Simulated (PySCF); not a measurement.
An unknown is described by computed data only.

Elements present: C, F and H. Monoisotopic mass: 74.0532 u.

| Item | Value |
| --- | --- |
| Dipole | 1.85 D [PBE0/def2-SVPD] |
| 13C NMR | chemical shifts (computed TMS as zero) by class: 77.3 (1 C), 23.6 (1 C), 13.6 (2 C) ppm [GIAO PBE0/pcSseg-1] |
| 1H NMR | chemical shifts (computed TMS as zero) by class: 1.60 (3 H), 1.07 (2 H), 0.33 (2 H) ppm [GIAO PBE0/pcSseg-1] |
| Triplet | lowest triplet excitation (Tamm–Dancoff): 7.36 eV [TDA PBE0/def2-SVPD] |
| NMR, other nuclei | isotropic shieldings of nuclei other than C and H, by class: 375 (1 F) ppm [GIAO PBE0/pcSseg-1] |
| Rotational structure | rotational constants A, B, C: 6.719, 5.301, 3.971 GHz [GFN2-xTB] |
| Polarisability | 47.6 au [PBE0/def2-SVPD] |

Gas-phase values; electronic properties from PySCF, density fitting. Levels stand in brackets. Isolated species at its GFN2-xTB geometry, gas phase. NMR values are class means; diastereotopic atoms form classes of their own.

Question: Which formula fits the mass and the elements?

Answer: C4H7F (calculated 74.0532). No other formula that holds each of these elements comes within 0.0003 u with a fitting electron parity and a possible valence count.

Question: Propose a structure and show how it fits.

Answer: Numbering: `[CH3:1][C:2]1([F:3])[CH2:4][CH2:5]1`. Its formula, C4H7F, gives 1 degree of unsaturation: 1 ring and 0 π bonds in the structure found. 4 carbons fall into 3 classes; from least to most shielded: sp3 C–F carbon [C2] (77.3 ppm), methyl carbon [C1] (23.6 ppm), three-membered-ring carbon [C4/C5] (13.6 ppm, 2 C). Hydrogen classes from least to most shielded: 3 H on a methyl carbon, C1 (1.60 ppm, a mean of values up to 1.7 ppm apart in this geometry), 2 H on 2 three-membered-ring carbons, C4/C5 (1.07 ppm), 2 H on 2 three-membered-ring carbons, C4/C5 (0.33 ppm). The other shieldings belong to: 375 ppm, alkyl fluorine [F3]. The optimised geometry has point group Cs and is an asymmetric top. Structure: `CC1(F)CC1`. Computed isomers that give other values at the same levels: `C=C[C@H](C)F` (13C chemical shifts (computed TMS as zero) by class: 147.2 (1 C), 119.0 (1 C), 93.0 (1 C), 24.6 (1 C) ppm); `FCC1CC1` (13C chemical shifts (computed TMS as zero) by class: 92.1 (1 C), 14.6 (1 C), 4.5 (2 C) ppm); `C=C(C)CF` (13C chemical shifts (computed TMS as zero) by class: 148.8 (1 C), 114.8 (1 C), 88.5 (1 C), 20.6 (1 C) ppm). The assignments are read from this structure; whether some other isomer fits the data as well wasn't checked.

Wall time of the runs with 12 atoms in the input: PBE0/pcSseg-1 NMR shielding (4 runs), 7.7 to 8.8 s each; TDDFT PBE0/def2-SVPD, 12 s. They ran on one thread of Arm Neoverse V1 (where recorded). Each time covers all that its run computed. Some hosts were shared, so the times are rough.
